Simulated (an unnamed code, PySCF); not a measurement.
Pulling on the Na1–Na2 bond in Na2 (multiplicity 1 held). Energies count from the point at 3.056 Å.


Restricted levels (R-, RO-) in cc, def2 and unpolarised 6-31G sets keep to the state of the molecule at rest. Unrestricted levels (U-) break spin symmetry where that is lower. Full CI gives the lowest state of the spin. Levels need not reach the same state.

Frozen-core correlation. Rows in 3-21G carry no dispersion term and start afresh at each structure.

The values were computed with the unnamed code; PySCF for 3-21G rows. Values without a source in brackets are computed.

Energies in kJ/mol.

| R (Å) | R-HF/3-21G | R-r2SCAN/def2-TZVPP | U-r2SCAN/def2-TZVPP | R-wB97X-V/def2-TZVPP | U-MP2/def2-TZVPP | FCI/def2-TZVPP |
|---|---|---|---|---|---|---|
| 2.444 | 39 | 35 | 35 | 33 | 34 | 39 |
| 2.750 | 12 | 9 | 9 | 7 | 8 | 11 |
| 3.056 | 0 | 0 | 0 | 0 | 0 | 0 |
| 3.361 | ? | 2 | 1 | 4 | 1 | 0 |
| 3.667 | 6 | 10 | 6 | 15 | 6 | 7 |
| 4.125 | ? | 27 | 18 | 38 | 14 | 22 |
| 4.583 | ? | 45 | 28 | 63 | 21 | 37 |
| 5.347 | 80 | 72 | 42 | 102 | 27 | 55 |
| 6.111 | 110 | 92 | 50 | 135 | 30 | 62 |
| 7.028 | 138 | 108 | 55 | 166 | 31 | 66 |
| 8.250 | 166 | 118 | 57 | 195 | 31 | 67 |
| 9.778 | 188 | 123 | 57 | 217 | 31 | 67 |
| 12.222 | 208 | 125 | 58 | 236 | 31 | 67 |

Problem. Some entries are withheld; supply them.

Solution. 
- 4.125, R-HF/3-21G: 24
- 3.361, R-HF/3-21G: -1
- 4.583, R-HF/3-21G: 46

Doubts at one or more of the structures used: a restricted determinant that unrestricted orbitals would lower (R-HF/3-21G, R-r2SCAN/def2-TZVPP, R-wB97X-V/def2-TZVPP); a spin-contaminated determinant (U-r2SCAN/def2-TZVPP, U-MP2/def2-TZVPP); the program's own flag: above unrestricted (FCI/def2-TZVPP).
